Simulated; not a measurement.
Born–Oppenheimer molecular dynamics of CH$_{3}$O (5 atoms, charge -1, multiplicity 1). It starts at the highest image of a converged band, a first-order saddle point between two minima.

All numbers below come from RKS B3LYP-D4/def2-TZVP.

```yaml
ensemble: NVE (velocity Verlet)
time_step: 0.5 fs
steps_asked: 200
starting_velocities_drawn_for: 100 K
seed: 9534
```

Frames 2.5 fs apart, positions in Å, forces in eV/Å.

Velocities at 35.0 fs (Å/ps):

```
C 7.22 14.02 3.68
O 2.86 -9.27 -2.31
H -70.05 21.71 9.13
H -31.95 -11.69 -31.28
H -29.35 -30.01 14.97
```

```xyz
5
Properties=species:S:1:pos:R:3:forces:R:3 time_fs=35.0 energy_less_start_eV=-0.708 T=1925
C -0.050 0.001 -0.001 -0.47 4.65 1.26
O 0.625 -0.923 -0.264 2.15 -5.40 -1.50
H -2.036 0.940 0.322 -0.47 -0.38 -0.10
H -0.183 0.741 -0.820 -0.60 0.37 0.88
H -0.142 0.233 1.082 -0.61 0.75 -0.54
5
Properties=species:S:1:pos:R:3:forces:R:3 time_fs=37.5 energy_less_start_eV=-0.929 T=2493
C -0.032 0.044 0.010 1.05 -0.22 -0.41
O 0.635 -0.954 -0.272 -0.28 -0.67 -0.21
H -2.223 0.984 0.342 -0.21 -0.26 -0.07
H -0.278 0.720 -0.862 -0.21 0.14 1.57
H -0.231 0.183 1.098 -0.36 1.02 -0.88
5
Properties=species:S:1:pos:R:3:forces:R:3 time_fs=40.0 energy_less_start_eV=-0.926 T=2485
C -0.009 0.086 0.019 1.50 -3.79 -1.13
O 0.644 -0.987 -0.281 -1.67 2.77 0.72
H -2.422 1.012 0.358 0.03 -0.21 -0.06
H -0.385 0.709 -0.818 0.12 0.38 0.87
H -0.342 0.193 1.066 0.02 0.85 -0.39
5
Properties=species:S:1:pos:R:3:forces:R:3 time_fs=42.5 energy_less_start_eV=-0.731 T=1983
C 0.021 0.110 0.024 0.87 -5.03 -0.92
O 0.647 -1.011 -0.287 -2.03 4.38 1.14
H -2.619 1.028 0.370 0.22 -0.18 -0.06
H -0.486 0.721 -0.724 0.38 0.55 -0.42
H -0.451 0.252 1.011 0.55 0.28 0.26
5
Properties=species:S:1:pos:R:3:forces:R:3 time_fs=45.0 energy_less_start_eV=-0.469 T=1310
C 0.055 0.110 0.023 -0.91 -3.89 -0.74
O 0.643 -1.019 -0.289 -1.77 4.51 1.18
H -2.804 1.033 0.378 0.37 -0.14 -0.05
H -0.561 0.762 -0.651 1.09 -0.03 -0.87
H -0.526 0.327 0.969 1.22 -0.44 0.48
5
Properties=species:S:1:pos:R:3:forces:R:3 time_fs=47.5 energy_less_start_eV=-0.365 T=1042
C 0.085 0.091 0.019 -2.68 -1.48 -0.42
O 0.632 -1.010 -0.286 -0.93 3.15 0.84
H -2.966 1.030 0.383 0.42 -0.10 -0.04
H -0.572 0.801 -0.629 1.62 -0.65 -0.86
H -0.529 0.376 0.955 1.57 -0.92 0.49
5
Properties=species:S:1:pos:R:3:forces:R:3 time_fs=50.0 energy_less_start_eV=-0.582 T=1600
C 0.101 0.065 0.012 -3.63 1.44 0.19
O 0.618 -0.989 -0.281 0.60 0.12 0.04
H -3.104 1.021 0.386 0.36 -0.07 -0.03
H -0.490 0.804 -0.657 1.39 -0.67 -0.64
H -0.443 0.373 0.971 1.28 -0.83 0.44
5
Properties=species:S:1:pos:R:3:forces:R:3 time_fs=52.5 energy_less_start_eV=-0.813 T=2193
C 0.100 0.046 0.007 -3.31 3.59 0.88
O 0.606 -0.969 -0.276 2.20 -3.48 -0.93
H -3.220 1.007 0.387 0.28 -0.06 -0.03
H -0.329 0.770 -0.723 0.42 0.06 -0.29
H -0.282 0.323 1.012 0.42 -0.11 0.37
5
Properties=species:S:1:pos:R:3:forces:R:3 time_fs=55.0 energy_less_start_eV=-0.730 T=1980
C 0.082 0.043 0.006 -1.49 3.30 1.14
O 0.601 -0.961 -0.274 2.27 -4.72 -1.22
H -3.319 0.990 0.386 0.24 -0.06 -0.03
H -0.143 0.741 -0.805 -0.56 0.81 0.29
H -0.096 0.268 1.074 -0.46 0.67 -0.18
5
Properties=species:S:1:pos:R:3:forces:R:3 time_fs=57.5 energy_less_start_eV=-0.463 T=1293
C 0.058 0.057 0.010 1.19 1.26 0.38
O 0.605 -0.969 -0.276 0.63 -2.80 -0.67
H -3.404 0.969 0.384 0.24 -0.06 -0.03
H 0.013 0.755 -0.868 -1.02 0.60 1.27
H 0.064 0.250 1.123 -1.03 1.01 -0.95
5
Properties=species:S:1:pos:R:3:forces:R:3 time_fs=60.0 energy_less_start_eV=-0.283 T=831
C 0.039 0.077 0.016 3.35 -0.78 -0.54
O 0.612 -0.988 -0.280 -1.09 -0.19 0.02
H -3.474 0.945 0.380 0.25 -0.05 -0.02
H 0.108 0.804 -0.858 -1.23 0.18 1.45
H 0.164 0.290 1.119 -1.28 0.85 -0.90
5
Properties=species:S:1:pos:R:3:forces:R:3 time_fs=62.5 energy_less_start_eV=-0.320 T=924
C 0.036 0.093 0.020 4.05 -2.14 -0.97
O 0.614 -1.008 -0.285 -2.00 1.67 0.48
H -3.530 0.917 0.374 0.26 -0.04 -0.02
H 0.131 0.866 -0.768 -1.16 0.13 0.34
H 0.189 0.380 1.067 -1.15 0.38 0.17
```

Of the whole run (100 fs, mean temperature of the second half 1443 K): The conserved energy stayed within 0.99 meV per atom of its start (net change -0.012 meV per atom), so the integration is sound. The system heated up, since it started high on the potential surface and ran downhill. A run of 0.1 ps of so small a system gives no equilibrium averages. The orbitals stay closed-shell, which can raise the energy where a bond breaks towards radicals; this wasn't checked here. Limits of this set-up: an anion without diffuse functions, the dipole of an ion depends on the origin.

The run took 3.4 min on 1 thread of Arm Neoverse V1 (shared host), peak memory 0.1 GiB.
